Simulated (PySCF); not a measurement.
**Calibrating a computed deprotonation enthalpy (ΔH)**

Computed at ωB97X-D3(BJ)/ma-def2-TZVP // PBE0-D3(BJ)/ma-def2-SVP with PySCF (density fitting, grid level 2). Thermal corrections: PBE0-D3(BJ)/ma-def2-SVP frequencies, unscaled, ideal gas at 298.15 K and 1 bar, quasi-RRHO entropy.

```tsv
molecule	computed / kJ/mol	measured / kJ/mol
`CSCC#N` (C3H5NS)	1505	1496
`C=CC(C)=O` (C4H6O)	1538	1520
isobutyraldehyde, `CC(C)C=O` (C4H8O)	1539	1535
3-pentanone, `CCC(=O)CC` (C5H10O)	1557	?
acetone, `CC(C)=O` (C3H6O)	1560	1544
cyclopropylmethanol, `OCC1CC1` (C4H8O)	1586	1565
allyl methyl ether, `C=CCOC` (C4H8O)	1643	1626
```

Task: Fit a straight line to the complete rows and predict the measured value of 3-pentanone, `CCC(=O)CC` (C5H10O).

Result: measured = 98.1 + 0.9281·computed (6 points, rms 5 kJ/mol, correlation 0.993). At 1557 this gives 1543 kJ/mol; the measured value is 1530 kJ/mol, so the fit is off by 13.

Measured values: NIST Chemistry WebBook, evaluated or the median of agreeing entries.

3-pentanone: the gap is larger than usual, and may come from another state, site, conformer or species, from the functional or basis, or from an outlying measurement.

(3-pentanone) Run with `OMP_NUM_THREADS=1 python redox_run.py task.json out` on 1 thread of Arm Neoverse V2, a shared host. Structures, frequencies and single points: 18 min of wall time.
